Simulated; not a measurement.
# AlH3SSi: the cost of one run

Computed with an electronic-structure code through its Python package. Level of theory: PBE0/def2-SVP.

## Step 1: The structure

Bond lengths: Al1–Si2 2.316 Å, Al1–S3 2.333 Å, Si2–S3 2.154 Å, Al1–H4 1.561 Å, Si2–H5 1.486 Å, Si2–H6 1.469 Å. Angles: Al1–Si2–S3 62.8°, Al1–Si2–H5 115.7°, Al1–Si2–H6 116.4°, S3–Si2–H5 112.6°, S3–Si2–H6 112.7°, H5–Si2–H6 121.9°, Si2–Al1–S3 55.2°, Si2–Al1–H4 134.7°, S3–Al1–H4 145.6°, Al1–S3–Si2 62.0°.

Input file alh3ssi.xyz:

```xyz
6

Al   -1.21180   -0.66580   -0.33470
Si    0.77250    0.26660    0.41200
S    -0.84880    1.61680   -0.01970
H    -1.58230   -1.78070   -1.36190
H     1.86450    0.34720   -0.59230
H     1.04810    0.15180    1.85050
```

## Step 2: The code

Contents of alh3ssi_relaxed_scan.py:

```python
# -*- coding: utf-8 -*-
"""One bond of AlH3SSi held at set lengths while the rest relaxes."""

import dft
import numpy as np

BASIS_SET = "def2-SVP"
FUNCTIONAL = "PBE0"

geometry = dft.Crystal.molecule_from_extxyz("alh3ssi.xyz")

job = geometry.calculation()
job = job.basis(gaussian=BASIS_SET)
job = job.functional(FUNCTIONAL)
job = job.accuracy("medium")
symbols = [site.symbol for site in geometry.cartesian_sites]
pairs = [(0, 1), (0, 2), (0, 3), (1, 2), (1, 4), (1, 5)]
print("held (A)   E (eV)        ", "  ".join(f"{symbols[i]}{i}-{symbols[j]}{j}" for i, j in pairs))
for length in [1.44, 1.56, 1.69, 1.87, 2.11]:
    report = job.relax(constraints=[dft.DistanceConstraint((0, 3), at=length)], force_tolerance=0.02, max_steps=60).run().report
    xyz = np.array(report["positions_ang"])
    print(f"{length:6.2f} {report['free_energy_ev']:14.5f}  ", "  ".join(f"{np.linalg.norm(xyz[i] - xyz[j]):.3f}" for i, j in pairs))
```

## Step 3: Launch

The run is started by

```console
python alh3ssi_relaxed_scan.py
```

Q: Estimate wall time and peak memory on 1 thread of Arm Neoverse V1, shared host.

About 89 s, with a peak of 0.21 GiB.
